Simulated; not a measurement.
Input (B3LYP/6-311+G**): The .json file is the Basis Set Exchange's 6-311+G**.

Input:
```yaml
crystal:
  periodic: [false, false, false]
  atoms:
    - {symbol: C, position_ang: [-0.15861997, -0.44840327, 0.84420222]}
    - {symbol: N, position_ang: [-0.05110176, 0.87639105, 0.02017386]}
    - {symbol: C, position_ang: [-0.06304151, -0.43537575, -0.65724438]}
    - {symbol: H, position_ang: [0.92160219, 1.19925050, -0.01676903]}
    - {symbol: H, position_ang: [-0.95121643, -0.63771648, -1.26523745]}
    - {symbol: H, position_ang: [0.86217217, -0.68803607, 1.21639129]}
    - {symbol: H, position_ang: [0.85512331, -0.70556113, -1.19734895]}
basis:
  gaussian:
    orbitals: 6-311+G__.json
hamiltonian:
  xc: {name: B3LYP}
total_charge: -1
output: {forces: true}
```

Output:

```
Functional definition: B3LYP
integrals: 0.02 GiB planned
716 factors; their error is unknown
mean field: 0.23 GiB planned
mean field evaluation 1: about -3624.0810 eV, gradient 3.3e1 eV
mean field evaluation 2: about -3597.2897 eV, gradient 8.2e1 eV
mean field evaluation 4: about -3626.9833 eV, gradient 6.9e0 eV
mean field evaluation 8: about -3627.1146 eV, gradient 1.9e-1 eV
mean field evaluation 16: about -3627.0917 eV, gradient 1.5e-4 eV
mean field -3627.09170736 eV, -133.2931617144 hartree, gradient 2.2e-5 eV, S^2 0.000000; 0 other end points of the search recorded, 0 dependent functions left out
the calculation of the forces begins
reference -3627.09195841 eV, -133.2931709405 hartree; 12, 12 occupied and 78, 78 virtual orbitals, 716 factors
Total energy: -3627.09195841 eV, -133.2931709405 hartree
Atom 0 at    -0.158620    -0.448403     0.844202 Å, force     0.106568     0.033774     0.005765 eV/Å
Atom 1 at    -0.051102     0.876391     0.020174 Å, force     0.002417     0.056448     0.057279 eV/Å
Atom 2 at    -0.063042    -0.435376    -0.657244 Å, force    -0.152009    -0.094554    -0.178845 eV/Å
Atom 3 at     0.921602     1.199250    -0.016769 Å, force    -0.006654     0.042099     0.033251 eV/Å
Atom 4 at    -0.951216    -0.637716    -1.265237 Å, force     0.009902     0.014546     0.010227 eV/Å
Atom 5 at     0.862172    -0.688036     1.216391 Å, force    -0.016206    -0.010816     0.080611 eV/Å
Atom 6 at     0.855123    -0.705561    -1.197349 Å, force     0.055983    -0.041496    -0.008289 eV/Å
Dipole moment:     0.692354     0.090636    -0.724749 e Å
```

The dipole moment of an ion depends on the origin.

The geometry given is a B3LYP-D3(BJ)/def2-TZVP minimum.
